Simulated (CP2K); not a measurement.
# CHFO (formyl fluoride): GFN1-xTB

Aim: the vertical singlet–triplet gap of CHFO (formyl fluoride) at GFN1-xTB, from 2 runs. 

The calculation is run with CP2K 2026.2.

3 further runs of the same task are left out: 3 set aside as unsound or not needed.

### 1 The molecule

CHFO: 4 atoms, total charge 0, spin state singlet. SMILES: `O=CF`. The shape is that of a GFN2-xTB optimisation.

Bond lengths: O1–C2 1.171 Å, C2–F3 1.341 Å, C2–H4 1.098 Å. Angles: O1–C2–F3 122.3°, O1–C2–H4 129.0°, F3–C2–H4 108.7°.

### 2 Energy and forces at GFN1-xTB

Input file run.inp:

```
&GLOBAL
 PROJECT_NAME run
 RUN_TYPE ENERGY_FORCE
 PRINT_LEVEL MEDIUM
&END
&FORCE_EVAL
 METHOD Quickstep
 &DFT
  &QS
   METHOD XTB
   EPS_DEFAULT 1.0E-10
   &XTB
    GFN_TYPE 1
    CHECK_ATOMIC_CHARGES F
   &END
  &END
  &POISSON
   PERIODIC NONE
   POISSON_SOLVER ANALYTIC
  &END
  # SCF settings
  &SCF
   SCF_GUESS ATOMIC
   EPS_SCF 1.0E-06
   MAX_SCF 40
   &OT
    MINIMIZER DIIS
    PRECONDITIONER FULL_ALL
   &END
   &OUTER_SCF
    EPS_SCF 1.0E-06
    MAX_SCF 5
   &END
  &END
  &PRINT
   &MOMENTS
    PERIODIC F
    REFERENCE COM
    MAX_MOMENT 1
   &END
   &MO_CUBES
    NLUMO 3
    NHOMO -1
    WRITE_CUBE F
   &END
   &HIRSHFELD OFF
   &END
  &END
 &END
 &SUBSYS
  &CELL
   ABC 17.5 17.9 17.5
   PERIODIC NONE
  &END
  &COORD
   UNIT bohr
   O     -1.6812515     0.3704241     1.5684349
   C     -0.0939950     0.1385925     0.0433314
   F      1.1042993    -2.0614266    -0.3427018
   H      0.6709473     1.5524289    -1.2690645
  &END
  &TOPOLOGY
   &CENTER_COORDINATES
   &END
  &END
 &END
 &PRINT
  &FORCES ON
  &END
 &END
&END
```

Command:

```console
$ OMP_NUM_THREADS=1 cp2k.psmp run.inp > run.out
```

The log of the run:

```text
CP2K| version string:                                       CP2K version 2026.2
[...]
 GLOBAL| Method name                                                        CP2K
[...]
 GLOBAL| Run type                                                   ENERGY_FORCE
[...]
                             - Atoms:                                          4
[...]
                             - Spherical basis functions:                     14
[...]
 Number of electrons:                                                         18
[...]
     1 OT DIIS     0.15E+00    0.0     0.37163157       -12.1536169815 -1.22E+01
[...]
    17 OT DIIS     0.15E+00    0.0     0.00000065       -12.4772795783 -1.67E-11
  *** SCF run converged in    17 steps ***
[...]
 TB_DIPOLE| Moment [Debye]          1.09966369       1.21621769      -1.57708115
 TB_DIPOLE| Derivative [a.u.]       0.00000000       0.00000000       0.00000000
[...]
 ENERGY| Total FORCE_EVAL ( QS ) energy [hartree]            -12.477279578346236
 FORCES| Atomic forces [hartree/bohr]
 FORCES|   Atom     x               y               z               |f|
 FORCES|      1  1.62424579E-03 -1.75664485E-03 -9.68881926E-04   2.58122214E-03
 FORCES|      2  9.65724544E-04 -3.77374636E-03  3.99143721E-04   3.91575040E-03
 FORCES|      3 -3.62191615E-03  6.42693828E-03  1.26302448E-03   7.48458704E-03
 FORCES|      4  1.03194581E-03 -8.96547070E-04 -6.93286272E-04   1.53276047E-03
 FORCES| Sum     1.87350135E-16 -1.35416851E-16 -3.72965547E-17
 FORCES| Total atomic force                                       2.34155568E-16
[...]
```

Wall time 0.46 s (1 thread of Arm Neoverse V1, shared host).

### 3 The triplet, same level

Input file run.inp:

```
&GLOBAL
  PROJECT_NAME run
  RUN_TYPE ENERGY_FORCE
  PRINT_LEVEL MEDIUM
&END GLOBAL
&FORCE_EVAL
  METHOD QS
  &DFT
    CHARGE 0
    MULTIPLICITY 3
    UNRESTRICTED_KOHN_SHAM T
    &QS
      METHOD XTB
      EPS_DEFAULT 1.0E-10
      &XTB
        GFN_TYPE 1
        CHECK_ATOMIC_CHARGES F
      &END XTB
    &END QS
    &POISSON
      PERIODIC NONE
      POISSON_SOLVER ANALYTIC
    &END POISSON
    &SCF
      SCF_GUESS ATOMIC
      EPS_SCF 1.0E-06
      MAX_SCF 80
      &DIAGONALIZATION
        ALGORITHM STANDARD
      &END DIAGONALIZATION
      &MIXING
        METHOD BROYDEN_MIXING
        ALPHA 0.4
        NBUFFER 8
      &END MIXING
    &END SCF
    &PRINT
      &MOMENTS
        PERIODIC F
        REFERENCE COM
        MAX_MOMENT 1
      &END MOMENTS
      &MO ON
        ENERGIES T
        OCCUPATION_NUMBERS T
        NDIGITS 6
        &EACH
          QS_SCF 0
        &END EACH
        ADD_LAST NUMERIC
      &END MO
      &HIRSHFELD OFF
      &END HIRSHFELD
    &END PRINT
  &END DFT
  &SUBSYS
    &CELL
      ABC [angstrom] 17.5 17.9 17.5
      PERIODIC NONE
    &END CELL
    &COORD
      UNIT bohr
      O     -1.6812515     0.3704241     1.5684349
      C     -0.0939950     0.1385925     0.0433314
      F      1.1042993    -2.0614266    -0.3427018
      H      0.6709473     1.5524289    -1.2690645
    &END COORD
    &TOPOLOGY
      &CENTER_COORDINATES
      &END CENTER_COORDINATES
    &END TOPOLOGY
  &END SUBSYS
  &PRINT
    &FORCES ON
    &END FORCES
  &END PRINT
&END FORCE_EVAL
```

Command:

```console
$ OMP_NUM_THREADS=1 cp2k.psmp -i run.inp -o run.out
```

The log of the run:

```text
CP2K| version string:                                       CP2K version 2026.2
[...]
 GLOBAL| Method name                                                        CP2K
[...]
 GLOBAL| Run type                                                   ENERGY_FORCE
[...]
                             - Atoms:                                          4
[...]
                             - Spherical basis functions:                     14
[...]
 Number of electrons:                                                         10
[...]
     1 NoMix/Diag. 0.40E+00    0.0     0.84869883       -12.0052615987 -1.20E+01
[...]
    22 Broy./Diag. 0.40E+00    0.0     0.00000018       -12.2526175283  5.67E-06
  *** SCF run converged in    22 steps ***
[...]
 TB_DIPOLE| Moment [Debye]          1.19428056       1.51589618      -1.78674477
 TB_DIPOLE| Derivative [a.u.]       0.00000000       0.00000000       0.00000000
[...]
 ENERGY| Total FORCE_EVAL ( QS ) energy [hartree]            -12.252617491385745
 FORCES| Atomic forces [hartree/bohr]
 FORCES|   Atom     x               y               z               |f|
 FORCES|      1 -1.37641971E-01  3.88079471E-02  1.25160960E-01   1.90043771E-01
 FORCES|      2  1.13305072E-01 -2.05282063E-02 -1.07304943E-01   1.57396942E-01
 FORCES|      3  2.43435887E-02 -2.28323737E-02 -1.61197819E-02   3.70644704E-02
 FORCES|      4 -6.68974404E-06  4.55263299E-03 -1.73623452E-03   4.87247599E-03
 FORCES| Sum     3.25658757E-17 -3.98986399E-17  3.46944695E-18
 FORCES| Total atomic force                                       5.16185509E-17
[...]
```

Wall time 0.36 s (1 thread of Arm Neoverse V1, shared host).

### 4 What came out

Level: GFN1-xTB.

| quantity | value |
| --- | --- |
| singlet: total energy | -12.47728 Eh |
| singlet: dipole moment (from atomic charges alone) | 2.28 D |
| singlet: HOMO energy | -14.33 eV |
| singlet: dispersion energy | -1.21 kJ/mol |
| singlet: largest force on an atom | 0.385 eV/Å |
| triplet: total energy | -12.25262 Eh |
| triplet: dipole moment (from atomic charges alone) | 2.63 D |
| triplet: HOMO energy (highest over α and β) | -7.70 eV |
| triplet: dispersion energy | -1.21 kJ/mol |
| triplet: largest force on an atom | 9.772 eV/Å |
| vertical energy of the triplet above the singlet | 6.113 eV |

**Reading.** The method runs without spin polarisation, so open shells lack the exchange term that lowers high spin: such gaps come out too high and can have the wrong sign. The largest force (singlet) is 0.38 eV/Å: the shape isn't a stationary point for this species at this level. At this shape the triplet lies 6.11 eV (590 kJ/mol) above the singlet. The dipole (singlet) comes from point charges on the atoms alone, without atomic dipoles, so it is partial. The dipole (triplet) comes from point charges on the atoms alone, without atomic dipoles, so it is partial.
